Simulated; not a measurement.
The input, for the program:

```yaml
crystal:
  periodic: [false, false, false]
  atoms:
    - {symbol: Al, position_ang: [0.000000, -0.407422, 0.729636]}
    - {symbol: Na, position_ang: [0.000000, -0.249365, -2.241896]}
    - {symbol: H, position_ang: [0.000000, 0.656787, 1.512259]}
basis:
  gaussian: {orbitals: cc-pVDZ, point_charges: [{charge: 0.50, position_ang: [2.924, 0.221, -0.986]}]}
magnetization: {spin_polarized: false, initial_magnetization: 1}
correlation: {method: bccd, electrons: outside_noble_gas, diis_vectors: 2}
output: {forces: true}
```

```sh
$ dft run in.yaml --threads 1 --pin off --events-out ev --progress --plain --max-ram 2393MiB
```

The program prints:

```
391 factors; integrals over basis functions are off by at most 9.8e-4 eV
mean field evaluation 1: about -11000.9041 eV, gradient 6.1e0 eV
mean field evaluation 2: about -11000.9382 eV, gradient 6.1e0 eV
mean field evaluation 4: about -11001.2872 eV, gradient 3.5e-1 eV
mean field evaluation 8: about -11001.2953 eV, gradient 1.7e-1 eV
mean field evaluation 16: about -11001.3016 eV, gradient 2.3e-4 eV
mean field evaluation 32: about -11001.3013 eV, gradient 2.3e-2 eV
mean field evaluation 64: about -11001.1881 eV, gradient 1.0e0 eV
mean field evaluation 96: about -11001.2996 eV, gradient 6.9e-2 eV
mean field evaluation 128: about -10997.7386 eV, gradient 5.1e-1 eV
mean field evaluation 160: about -11000.6694 eV, gradient 2.0e-1 eV
...
cycle  44  -2.28374063 eV  change   -4.0e-9 eV  update   8.1e-7
cycle  45  -2.28374065 eV  change   -1.3e-8 eV  update   6.4e-7
cycle  46  -2.28374060 eV  change    4.2e-8 eV  update   4.9e-7
cycle  47  -2.28374059 eV  change    1.1e-8 eV  update   3.8e-7
cycle  48  -2.28374050 eV  change    8.8e-8 eV  update   3.2e-7
cycle  49  -2.28374049 eV  change    1.6e-8 eV  update   2.8e-7
cycle  50  -2.28374043 eV  change    6.4e-8 eV  update   2.3e-7
cycle  51  -2.28374042 eV  change    8.2e-9 eV  update   1.8e-7
cycle  52  -2.28374044 eV  change   -2.4e-8 eV  update   1.6e-7
cycle  53  -2.28374044 eV  change    4.4e-9 eV  update   1.4e-7
the calculation of the forces begins
Total energy: -11003.58532825 eV, -404.3743023152 hartree
Atom 0 at     0.000000    -0.407422     0.729636 Å, force    -0.015073    -5.144171    -3.961277 eV/Å
Atom 1 at     0.000000    -0.249365    -2.241896 Å, force     0.266141    -0.060221    -0.090044 eV/Å
Atom 2 at     0.000000     0.656787     1.512259 Å, force     0.140423     5.223037     4.054500 eV/Å
Dipole moment:    -0.815510    -0.165919    -0.811168 e Å
```

Forces (eV/Å):
```
Al  -0.015 -5.144 -3.961
Na   0.266 -0.060 -0.090
H    0.140  5.223  4.054
```

Ran on 1 thread of AMD EPYC 7B13, shared host: 3.8 s wall, 0.16 GiB peak host memory.
